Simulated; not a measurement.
Born–Oppenheimer molecular dynamics of C2H3NO (7 atoms, charge 0, multiplicity 1). It starts from a relaxed structure.

Method: UKS CAM-B3LYP-D4/STO-3G.

- ensemble: NVT, Langevin thermostat
- time step: 1 fs
- steps asked: 100
- set temperature: 700 K
- friction: 0.05 /fs
- seed: 406488

First frame:

```xyz
7
Properties=species:S:1:pos:R:3
N -0.524 0.967 -0.484
C 0.452 0.148 0.272
C 0.582 -1.163 0.130
O 0.724 -2.359 -0.051
H -1.105 0.299 -1.057
H -1.212 1.349 0.224
H 1.144 0.691 0.921
```

Task: How far do the bonds stretch over the last three quarters of this one trajectory? (Pairs bonded in most of those frames.)

Result: 
```tsv
bond	mean (Å)	spread (Å)	shortest	longest
N1–C2	1.479	0.056	1.39	1.59
N1–H5	1.052	0.032	1.00	1.13
N1–H6	1.058	0.026	1.01	1.12
C2–C3	1.338	0.030	1.28	1.39
C2–H7	1.098	0.041	1.02	1.16
C3–O4	1.222	0.023	1.19	1.28
```

Mean temperature of the second half: 559 K. The mean temperature of the second half is 20 % below the set value. A run of 0.1 ps of so small a system gives no equilibrium averages. Limits of this set-up: minimal basis.

Run time: 6.7 min on 1 CPU thread of a shared host.
